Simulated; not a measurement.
Input (PBE0/def2-QZVPP):
A basis named .json is the Basis Set Exchange file of that set.

Input:
```yaml
crystal:
  periodic: [false, false, false]
  atoms:
    - {symbol: C, position_ang: [-0.89003452, -0.00503940, 0.00658504]}
    - {symbol: O, position_ang: [-0.81527396, -1.01562247, 0.64008523]}
    - {symbol: O, position_ang: [0.16868768, 0.71691379, -0.45026202]}
    - {symbol: H, position_ang: [-1.81180777, 0.49694744, -0.30468965]}
    - {symbol: C, position_ang: [1.42724168, 0.27544195, -0.17823519]}
    - {symbol: H, position_ang: [1.55398746, -0.63018598, 0.38924230]}
    - {symbol: H, position_ang: [2.20726758, 0.90049269, -0.57323748]}
basis:
  gaussian:
    orbitals: def2-QZVPP.json
hamiltonian:
  xc: {name: PBE0}
magnetization: {spin_polarized: true, initial_magnetization: 1}
```

Output:

```
Functional definition: PBE0
integrals: 0.19 GiB planned
888 factors; their error is unknown
mean field: 2.44 GiB planned
mean field evaluation 1: about -6206.7439 eV, gradient 3.5e1 eV
mean field evaluation 2: about -6201.8009 eV, gradient 5.2e1 eV
mean field evaluation 4: about -6211.0160 eV, gradient 3.6e0 eV
mean field evaluation 8: about -6211.0666 eV, gradient 2.4e-1 eV
mean field evaluation 16: about -6211.0668 eV, gradient 9.9e-5 eV
mean field -6211.06675866 eV, -228.2524933686 hartree, gradient 6.8e-5 eV, S^2 0.755346; 0 other end points of the search recorded, 0 dependent functions left out
reference -6211.06679046 eV, -228.2524945371 hartree; 16, 15 occupied and 302, 303 virtual orbitals, 888 factors
Total energy: -6211.06679046 eV, -228.2524945371 hartree
```

It need not be the lowest isomer of its formula.
